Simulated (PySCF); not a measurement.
One ligand Y is varied and pulled off as a radical: Hf(OCH3)3–Y. Gas-phase values, no solvent. One relaxed conformer stands for each flexible species; it need not be the lowest. Multiplicities are imposed; where one is given, others were not computed. Strings in code marks are SMILES.

Level of theory: B3LYP-D3(BJ)/def2-TZVP // r2SCAN-D4/def2-SVP (PySCF). B3LYP has the VWN-RPA correlation part, as in Gaussian. 

| species | mean distance from the central atom to its bonded neighbours (Å) | HOMO–LUMO gap (eV) | coordination number |
|---|---|---|---|
| Y = Cl | 2.043 | 7.49 | 4 |
| Y = F | ___ | 7.33 | 4 |
| Y = OH ([Hf(OCH3)3(OH)]) | 1.941 | 7.15 | ___ |
| free radical NH2 (`[NH2]`) | – | – | – |
| free radical OCH3 (`C[O]`) | – | – | – |

### Question
Complete the blanks.

### Answer

- Y = F, mean distance from the central atom to its bonded neighbours (Å): 1.934
- Y = OH ([Hf(OCH3)3(OH)]), coordination number: 4
